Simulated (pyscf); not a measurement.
`[NH2][GeH2][F]` → `[F][GeH]` [singlet] + `[NH3]`, a 1,1-elimination (singlet surface; Ge–N, Ge–H broken, H–N formed). Single points on ωB97X-D3(BJ)/def2-SVP structures (PySCF, gas phase). MP2 and CC: frozen core, UHF for open shells. ΔMP2 is the change of the MP2 total energy from the triple- to the quadruple-zeta basis. Energies in kcal/mol from the reactant's lowest minimum found.

Small-basis levels: PySCF, no dispersion term, spherical d functions. AM1 to PM7: differences of heats of formation from MOPAC. Cost: rough CPU time at the saddle relative to B3LYP/6-31G*+LANL2DZ, from one job on a shared machine.

```
level                             barrier  reaction energy        cost
--------------------------------  -------  ---------------  ----------
HF/6-31G*+LANL2DZ                     ___            +29.4         0.1
MP2/6-31G*+LANL2DZ                   67.7            +36.0         0.1
B3LYP/STO-3G                         72.8            +70.0         0.9
M06-2X/6-31G*+LANL2DZ                 ___            +38.5           2
PBE/def2-SVP                         51.0            +32.1           2
AM1                                  48.7            +33.8           –
PM3                                  52.4            +61.5           –
CCSD(T)/def2-TZVPP + ΔMP2(QZVPP)      ___            +33.6           –
```

**Question.** Fill in the missing entries.

**Answer.** 
- HF/6-31G*+LANL2DZ, barrier: 81.5
- M06-2X/6-31G*+LANL2DZ, barrier: 66.0
- CCSD(T)/def2-TZVPP + ΔMP2(QZVPP), barrier: 62.9

Against the last row the barrier runs from -14.1 (AM1) to +18.7 kcal/mol (HF/6-31G*+LANL2DZ). At PM3 this geometry lies under one side, so the entry may be no barrier of that level: it is a single point on another level's saddle. CCSD(T)/def2-TZVPP + ΔMP2(QZVPP) has limits of its own. On the product side the descent ends in an adduct with a Ge–N contact, 25.1 kcal/mol under the separated species and 54.5 kcal/mol under the saddle at ωB97X-D3(BJ)/def2-TZVP. What is counted as broken (Ge–N) persists as a longer contact in the product adduct; parting that adduct is a step of its own. One saddle was located; it need not be the lowest between these sides. The CCSD(T) − MP2 part came from the unnamed code, without density fitting, on the same reference. The frozen core leaves the outer d or s,p core shells of the metals and heavy elements correlated in the MP2 and CC values, and def2-TZVPP describes them poorly, which can shift differences by a few kcal/mol. In the def2 sets elements up to Kr have no core potential.
